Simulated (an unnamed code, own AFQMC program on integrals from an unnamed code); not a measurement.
# CH4AlBrS, singlet, reference energies and how methods fare

```xyz
8

C    -0.0583    1.1642   -0.1824
Al   -0.3975   -0.7464   -0.1043
S     0.9844   -2.2318    0.7006
Br   -2.3441   -1.6038   -0.8699
H    -0.2015    1.5372   -1.2097
H    -0.7775    1.7029    0.4568
H     0.9574    1.4348    0.1443
H     1.9293   -1.3142    1.0089
```

Geometry: a PBE0/def2-SVP stationary point, not shown to be a minimum. Basis def2-TZVP. Only valence electrons are correlated. AFQMC by an in-house program on the Cholesky factors that the unnamed code writes for its CCSD(T) run. The CISD trial takes its coefficients from CCSD amplitudes. Released means that phaseless walkers are propagated on without the constraint, phases kept. Uncertainties: one standard error, sampling alone. No spin–orbit coupling.

Best estimates are CCSD(T) at the basis-set limit (def2-TZVPP/QZVPP) plus the step from CCSD(T) to the highest rung at hand in def2-TZVP, named in the table (released AFQMC can keep some 10 meV of bias). Fragments are relaxed and keep their bonds. No zero-point, core-correlation or spin–orbit terms, no scalar relativity below Rb. Other levels are in def2-TZVP; a dash marks a level that is missing or breaks spin symmetry for a member.

Cautions: inner d shell frozen; no relativity below Rb; no spin-orbit coupling; CH₄AlBrS (singlet): the released value is read at 0.90 1/Eh with a noise of 25 meV, more than in the cases checked (meV from the phaseless value at times in 1/Eh: 2 ± 13 at 0.21, -3 ± 13 at 0.42, -17 ± 15 at 0.63, -11 ± 25 at 0.90); CH₃AlBr (doublet): the released value is read at 1.50 1/Eh with a noise of 11 meV, more than in the cases checked (meV from the phaseless value at times in 1/Eh: -7 ± 8 at 0.24, -10 ± 8 at 0.51, -15 ± 8 at 0.99, -18 ± 11 at 1.50).

```tsv
process	best estimate (eV)	highest rung
Al2–S3 → CH3AlBr (doublet) + HS (doublet)	4.26 ± 0.03	released AFQMC
to free atoms	27.74 ± 0.02	released AFQMC
```

Errors against the best estimates in eV, the processes numbered in the order above:

| level | error, 1 | error, 2 |
| --- | --- | --- |
| MP2 | 0.01 | -0.80 |
| CCSD(T) | -0.14 | -1.16 |
| ph-AFQMC/CISD | -0.16 ± 0.02 | -1.15 ± 0.02 |
| CCSD(T)/CBS | 0.03 | 0.01 |
| PBE | -0.22 | -0.09 |
| r2SCAN | -0.18 | 0.07 |
| PBE0 | -0.20 | -0.30 |
| B3LYP | -0.35 | -0.65 |
| wB97M-V | 0.04 | -0.05 |
| B2PLYP | -0.20 | -0.68 |

Cost at the first geometry (cards were shared with other jobs): PBE0/def2-TZVP, 11 s on 1 thread of AMD EPYC 7R13 Processor (Zen 3) (shared host); RCCSD(T)/def2-TZVP, 2.9 s on 1 × NVIDIA H100 80GB HBM3 with 1 thread of AMD EPYC 7R13 Processor (Zen 3) (shared host); CCSD(T)/def2-QZVPP, 21 s on 1 × NVIDIA H100 80GB HBM3 with 1 thread of AMD EPYC 7R13 Processor (Zen 3), on a shared host.

Best estimates are given only where the step beyond CCSD(T) is under 0.3 eV and no member's determinant is very poor (T1 over 0.05, or 0.07 for open shells, ⟨S²⟩ too high by 0.3, two states mixed), so the hardest cases are missing from such tables.

The functionals ran in a triple-zeta set and keep a basis error of their own, a few kJ/mol for each bond in atomization energies and more for double hybrids, so close places among them and the extrapolated levels can swap.

Each member of a difference takes its own highest rung, so a best estimate needn't equal the limit plus the step of one row. Released energies are given only where the last usable release times agree within the noise; a slower fall can still hide under it.
